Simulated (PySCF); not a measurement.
Compound: C₃H₃O (doublet state).
Numbering: `[CH2:1]=[C:2][CH:3]=[O:4]` (hydrogens: H5, H6 on C1; H7 on C3)

Geometry (PBE0-D3(BJ)/def2-SVP, Å), atoms numbered from 1 in this order:
```xyz
7
C3H3O angstrom
C      1.2428   -0.2046   -0.0522
C     -0.0230    0.0305    0.1242
C     -1.3892    0.2689    0.3219
O     -2.0679    1.0063   -0.3939
H      2.0150    0.4172    0.4215
H      1.5914   -1.0288   -0.6900
H     -1.8373   -0.2655    1.1925
```

The hyperfine couplings belong to this conformer and change with its torsions.

Level of theory: UKS B3LYP, IGLO-III on C O, pcH-1 on H, non-relativistic, mean-field spin-orbit, GIAO (PySCF 2.14.0). Geometry: PBE0-D3(BJ)/def2-SVP; no solvent, vibrations or thermal averaging. Stability of the SCF solution: not tested.

Principal values of hyperfine tensors in MHz (contact and dipolar terms together), for some of the nuclei:

```
atom  isotope       A1      A2      A3
  C2      13C    -9.05    6.25  163.52
  C1      13C   -58.31  -41.61  -37.31
  C3      13C   -51.39  -38.52  -30.78
  O4      17O  -138.97   31.10   31.78
  H7       1H    -6.36   -3.52    6.67
```

Problem. Give the isotropic coupling of each nucleus in MHz and in mT (g = 2.0052), and the anisotropic part.

Solution. a_iso is a third of the trace, T = A − a_iso, and a(mT) = a(MHz)/(g × 13.996).

| atom | a_iso (MHz) | a_iso (mT) | T1 | T2 | T3 |
| --- | --- | --- | --- | --- | --- |
| C2 | 53.57 | 1.909 | -62.62 | -47.32 | 109.95 |
| C1 | -45.74 | -1.630 | -12.57 | 4.14 | 8.43 |
| C3 | -40.23 | -1.433 | -11.16 | 1.71 | 9.45 |
| O4 | -25.36 | -0.904 | -113.60 | 56.46 | 57.14 |
| H7 | -1.07 | -0.038 | -5.29 | -2.45 | 7.74 |

Problem. What spin density at the nucleus of C1 lies behind its contact coupling (g_N = 1.40482)?

Solution. a_FC = 800.24 MHz bohr³ × g_N × ρ(0)/(2S). With a_FC = -45.74 MHz and 2S = 1, ρ(0) = -0.04069 bohr⁻³.

Problem. H6 (1H, g_N = 5.58569) isn't in the table. Its spin density at the nucleus is 0.03104 bohr⁻³. What is its contact coupling?

Solution. By the same relation, a_FC = 138.7 MHz. Its full tensor has the principal values 135.01, 135.90, 145.33 MHz.

Problem. In a single crystal, with the field along each principal axis of the tensor of C3 in turn, what first-order splitting does this nucleus give (isotropic g, quadrupole terms neglected)?

Solution. 2 lines (I = 1/2), spaced by |A_i|/(g × 13.996): 1.83, 1.37, 1.10 mT along the axes of A1, A2 and A3.

The PySCF run behind this (7 atoms in its input) needed 22 s of wall time on one thread (processor not recorded).
